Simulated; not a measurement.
Equilibrium volume per atom (Å³/atom) of solids drawn from the class of oxides, at two levels: PBEsol (plane waves, PAW), and r²SCAN (PAW).

```tsv
solid	PBEsol	r²SCAN	shift (%)
CaWO4 (I4₁/a, No. 88)	12.79	12.99	+1.6
rutile PbO2	14.21	14.11	-0.7
CaMoO4 (I4₁/a, No. 88)	12.76	12.95	+1.5
SrMoO4 (I4₁/a, No. 88)	14.36	14.63	+1.9
rutile CrO2	9.28	9.41	+1.4
antiferromagnetic (type II) rock-salt NiO	8.74	9.02	+3.2
SiO2 (P4₁2₁2, No. 92)	14.80	14.32	-3.2
corundum Cr2O3	9.29	9.63	+3.7
```

The shifts run from -3.2 % to +3.7 %, with a median of +1.5 %.

Over all 8 rows r²SCAN is the larger in 6.

Database compounds that came out metallic weren't drawn.

The program's runs of these crystals have no spin polarisation, but for rutile CrO2, antiferromagnetic (type II) rock-salt NiO, corundum Cr2O3.

Density-functional runs with spin start from parallel moments for rutile CrO2, opposed moments for antiferromagnetic (type II) rock-salt NiO, opposed moments for corundum Cr2O3.

Spin–orbit coupling is left out, also for the solids with elements from indium on (CaWO4, rutile PbO2); its size isn't shown.

The program's density-functional and Hartree–Fock values are scalar-relativistic unless marked +SOC, with PAW data made under PBE.
